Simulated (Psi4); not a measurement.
**CF4 (tetrafluoromethane) at wB97X-V/aug-cc-pVDZ**

What is the energy change on altering one bond length of CF4 (tetrafluoromethane) at wB97X-V/aug-cc-pVDZ? Input form: a Python script.

The results are computed with Psi4 1.11.

3 further runs of the same task are left out: 3 that didn't finish.

### Step 1. The molecule

CF4: 5 atoms, total charge 0, spin state singlet. SMILES: `FC(F)(F)F`. Geometry: relaxed at PBE0-D4/def2-TZVP.

Bond lengths: F1–C2 1.318 Å, C2–F3 1.318 Å, C2–F4 1.318 Å, C2–F5 1.318 Å. Angles: F1–C2–F3 109.5°, F1–C2–F4 109.5°, F1–C2–F5 109.5°, F3–C2–F4 109.5°, F3–C2–F5 109.5°, F4–C2–F5 109.5°.

### Step 2. The energy at wB97X-V/aug-cc-pVDZ

calc.py reads:

```python
import psi4

psi4.set_memory('1600 MB')
psi4.set_num_threads(1)
psi4.core.set_output_file('psi4.out', False)

mol = psi4.geometry("""
F     -0.850100     0.025300     0.989500
C      0.010000    -0.014700    -0.008300
F      1.157500    -0.501300     0.420100
F     -0.464000    -0.786000    -0.966200
F      0.196600     1.203000    -0.476700
units angstrom
symmetry c1
""")

psi4.set_options({
    'puream': True,
    'e_convergence': 1e-09,
    'd_convergence': 1e-08,
    'scf_type': 'pk',
    'dft_radial_points': 99,
    'dft_spherical_points': 590,
})

result, w = psi4.energy("wb97x-v/aug-cc-pVDZ", return_wfn=True)
print(f'total energy {result:.8f} hartree = {result * 27.211386:.5f} eV')
```

Launch:

```bash
python calc.py
```

psi4.out:

```text
[...]
  Running in c1 symmetry.
[...]
  Nuclear repulsion =  206.220055212762844
[...]
  Multiplicity = 1
[...]
  Nalpha       = 21
  Nbeta        = 21
[...]
    Number of basis functions: 115
[...]
   @RKS iter   1:  -437.28805078955884   -1.59483e-01   5.25507e-03 DIIS/ADIIS
[...]
   @RKS iter  10:  -437.41007962427642   -2.95586e-12   7.01478e-10 DIIS
[...]
    Orbital Energies [Eh]
    ---------------------
    Doubly Occupied:
       1A    -24.856163     2A    -24.856160     3A    -24.856146
       4A    -24.856130     5A    -10.633285     6A     -1.529476
       7A     -1.409101     8A     -1.409083     9A     -1.409059
      10A     -0.872510    11A     -0.774598    12A     -0.774592
      13A     -0.774585    14A     -0.635102    15A     -0.635097
      16A     -0.603623    17A     -0.603616    18A     -0.603610
      19A     -0.559344    20A     -0.559334    21A     -0.559330
[...]
  @RKS Final Energy:  -437.41007962427642
   => Energetics <=
    Nuclear Repulsion Energy =            206.2200552127628441
    One-Electron Energy =               -1016.7655036723346029
    Two-Electron Energy =                 407.0181164641442138
    DFT Exchange-Correlation Energy =     -34.0555460839220530
    Empirical Dispersion Energy =           0.0000000000000000
    VV10 Nonlocal Energy =                  0.1727984550731658
    Total Energy =                       -437.4100796242764204
[...]
 Multipole Moments:
 ------------------------------------------------------------------------------------
     Multipole            Electronic (a.u.)      Nuclear  (a.u.)        Total (a.u.)
 ------------------------------------------------------------------------------------
 L = 1.  Multiply by 2.5417464519 to convert [e a0] to [Debye]
 Dipole X            :         -0.0000082           -0.0000000           -0.0000082
 Dipole Y            :          0.0001318            0.0000257            0.0001575
 Dipole Z            :          0.0000943            0.0000129            0.0001071
 Magnitude           :                                                    0.0001907
[...]
```

On the terminal:

```text
total energy -437.41007962 hartree = -11902.53452 eV
```


### Step 3. The distorted shape

cf4.xyz reads:

```xyz
5
CF4
F     -0.707905     0.256682     1.276860
C      0.152195     0.216682     0.279060
F      1.299695    -0.269918     0.707460
F     -0.464000    -0.786000    -0.966200
F      0.338795     1.434382    -0.189340
```

calc.py reads:

```python
import psi4

psi4.set_memory(1600000000)
psi4.set_num_threads(1)
psi4.core.set_output_file('cf4.out', False)

with open('cf4.xyz') as f:
    atoms = ''.join(f.readlines()[2:])
geom = psi4.geometry('0 1\n' + atoms + 'symmetry c1\nno_reorient\nno_com')

psi4.set_options({
    'basis': 'aug-cc-pVDZ',
    'puream': True,
    'e_convergence': 1e-09,
    'd_convergence': 1e-08,
    'scf_type': 'pk',
    'dft_radial_points': 99,
    'dft_spherical_points': 590,
})

result = psi4.energy("wb97x-v")
print('E =', round(result, 9))
```

Launch:

```bash
python calc.py
```

cf4.out:

```text
[...]
  Running in c1 symmetry.
[...]
  Nuclear repulsion =  193.204252064749426
[...]
  Multiplicity = 1
[...]
  Nalpha       = 21
  Nbeta        = 21
[...]
    Number of basis functions: 115
[...]
   @RKS iter   1:  -437.18787992224367   -4.93382e-01   5.77238e-03 DIIS/ADIIS
[...]
   @RKS iter  11:  -437.35460984231048   -2.33058e-12   6.13431e-09 DIIS
[...]
    Orbital Energies [Eh]
    ---------------------
    Doubly Occupied:
       1A    -24.890254     2A    -24.890250     3A    -24.890236
       4A    -24.799718     5A    -10.664210     6A     -1.530084
       7A     -1.434227     8A     -1.434207     9A     -1.286812
      10A     -0.888040    11A     -0.783100    12A     -0.783092
      13A     -0.748847    14A     -0.646833    15A     -0.646827
      16A     -0.609959    17A     -0.609948    18A     -0.585505
      19A     -0.557525    20A     -0.520244    21A     -0.520244
[...]
  @RKS Final Energy:  -437.35460984231048
   => Energetics <=
    Nuclear Repulsion Energy =            193.2042520647494257
    One-Electron Energy =                -990.8117533707398934
    Two-Electron Energy =                 393.9924273979434020
    DFT Exchange-Correlation Energy =     -33.9132967785847939
    Empirical Dispersion Energy =           0.0000000000000000
    VV10 Nonlocal Energy =                  0.1737608443214141
    Total Energy =                       -437.3546098423104809
[...]
 Multipole Moments:
 ------------------------------------------------------------------------------------
     Multipole            Electronic (a.u.)      Nuclear  (a.u.)        Total (a.u.)
 ------------------------------------------------------------------------------------
 L = 1.  Multiply by 2.5417464519 to convert [e a0] to [Debye]
 Dipole X            :         -9.4158265            9.6611020            0.2452755
 Dipole Y            :        -12.8598106           13.2590857            0.3992751
 Dipole Z            :        -16.7637954           17.2595868            0.4957914
 Magnitude           :                                                    0.6821948
[...]
```

Standard output:

```text
E = -437.354609842
```


### Step 4. What came out

At wB97X-V/aug-cc-pVDZ:

| quantity | value |
| --- | --- |
| first shape: total energy | -437.41008 Eh |
| first shape: dipole moment | 0.00 D |
| first shape: HOMO energy | -15.22 eV |
| first shape: LUMO energy | 1.94 eV |
| first shape: HOMO–LUMO gap | 17.16 eV |
| distorted shape: total energy | -437.35461 Eh |
| distorted shape: dipole moment | 1.73 D |
| distorted shape: HOMO energy | -14.16 eV |
| distorted shape: LUMO energy | 0.46 eV |
| distorted shape: HOMO–LUMO gap | 14.61 eV |
| energy change with the C2–F4 bond stretched from 1.318 to 1.713 Å | 1.509 eV |

What this shows: With the C2–F4 bond stretched from 1.318 to 1.713 Å the energy rises by 1.51 eV (35 kcal/mol). The first shape isn't relaxed at this level, so the change isn't measured from a minimum.

Time and hardware: of two timed runs behind this (inputs of 5 atoms), the shorter took 83 s of wall time and the longer 85 s, on one thread of AMD EPYC 7R43 (Zen 3). The hosts were shared, so the times are rough.
